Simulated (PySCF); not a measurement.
Order these species by their calculated properties.

Species are written as SMILES; each is one conformer at its optimised geometry, gas phase, non-relativistic unless stated; the electronic structure was computed with PySCF and density fitting.

Dipoles, sizes and rotational constants follow the conformer. The torsions of the flexible species, by atom-mapped SMILES:
- `[SiH3:1][C@@:2]1([c:3]2[cH:4][cH:5][cH:6][cH:7][n:8]2)[CH2:9][SiH2:10]1`: Si1–C2–C3–C4 168°
- `[CH2:1]=[C:2]([Cl:3])[C:4](=[O:5])[O:6][CH2:7][CH3:8]`: C1–C2–C4–O5 1°, C2–C4–O6–C7 -179°, C4–O6–C7–C8 179°
- `[CH2:1]=[CH:2][CH2:3][SiH2:4][C:5]#[C:6][SiH2:7][CH2:8][C:9]#[N:10]`: C1–C2–C3–Si4 -105°, C2–C3–Si4–C5 -178°, C6–Si7–C8–C9 180°
- `[CH3:1][C:2]([NH2:3])=[O:4]`: H–N3–C2–C1 -179°, H–N3–C2–C1 -1°
- `[CH2:1]=[CH:2][C@@:3]1([C@@H:4]([F:5])[O:6][CH3:7])[CH2:8][CH2:9][SiH2:10]1`: C1–C2–C3–C4 -171°, C2–C3–C4–F5 70°, C3–C4–O6–C7 172°
- `[CH3:1]/[CH:2]=[N:3]/[OH:4]`: H–O4–N3–C2 180°
- `[N:1]#[C:2][CH2:3][c:4]1[cH:5][cH:6][cH:7][c:8]([F:9])[cH:10]1`: C2–C3–C4–C5 85°
- `[F:1]/[CH:2]=[CH:3]\[O:4][SiH2:5][CH2:6][CH:7]1[CH2:8][CH2:9][CH2:10]1`: C2–C3–O4–Si5 -1°, C3–O4–Si5–C6 -179°, O4–Si5–C6–C7 -58°, Si5–C6–C7–C8 -174°

Problem. Rank by HOMO energy, highest first (PBE0/pcSseg-1 at GFN2-xTB geometries).
A. `C=C(Cl)C(=O)OCC`
B. `[SiH3][C@@]1(c2ccccn2)C[SiH2]1`
C. `CC(N)=O`
D. `Fc1ccc2ccccn12`
E. `C=CC[SiH2]C#C[SiH2]CC#N`
F. `C=C[C@@]1([C@@H](F)OC)CC[SiH2]1`

Solution. D (-5.57 eV), B (-6.48 eV), F (-6.85 eV), C (-7.28 eV), E (-7.43 eV), A (-7.79 eV).

Problem. By how much do the two ends of that ranking differ?

Solution. By 2.22 eV, between `Fc1ccc2ccccn12` and `C=C(Cl)C(=O)OCC`.

Problem. Rank by smallest rotational constant, highest first (GFN2-xTB).
A. `CC(N)=O`
B. `C=C(Cl)C(=O)OCC`
C. `Fc1ccc2ccccn12`
D. `C/C=N/O`
E. `C=C[C@@]1([C@@H](F)OC)CC[SiH2]1`

Solution. A (5.222 GHz), D (3.970 GHz), C (0.895 GHz), B (0.811 GHz), E (0.760 GHz).

Problem. By how much do the two ends of that ranking differ?

Solution. By 4.462 GHz, between `CC(N)=O` and `C=C[C@@]1([C@@H](F)OC)CC[SiH2]1`.

Problem. Rank by dipole moment, highest first (PBE0/pcSseg-1 at GFN2-xTB geometries).
A. `CC(N)=O`
B. `C=C[C@@]1([C@@H](F)OC)CC[SiH2]1`
C. `[SiH3][C@@]1(c2ccccn2)C[SiH2]1`
D. `Fc1ccc2ccccn12`
E. `N#CCc1cccc(F)c1`

Solution. A (3.96 D), E (3.78 D), C (2.93 D), B (1.84 D), D (1.27 D).

Problem. Rank by HOMO–LUMO gap, lowest first (PBE0/pcSseg-1 at GFN2-xTB geometries).
A. `C/C=N/O`
B. `F/C=C\O[SiH2]CC1CCC1`
C. `C[P+](C)(C)C`
D. `C=C[C@@]1([C@@H](F)OC)CC[SiH2]1`
E. `C=C(Cl)C(=O)OCC`
F. `C=CC[SiH2]C#C[SiH2]CC#N`

Solution. E (6.20 eV), F (6.44 eV), D (6.90 eV), B (7.58 eV), A (7.70 eV), C (11.63 eV).

Problem. Give the two extremes of that set in kcal/mol.

Solution. `C=C(Cl)C(=O)OCC`: 143 kcal/mol; `C[P+](C)(C)C`: 268 kcal/mol.

Timing: 10 timed runs behind this (PBE0/pcSseg-1 NMR shielding; inputs of 9 to 23 atoms) took 6.2 s to 2.8 min of wall time each (median 43 s), on one thread of various AMD EPYC and Arm Neoverse processors (where recorded). Some hosts were shared with other jobs, which can slow a run.
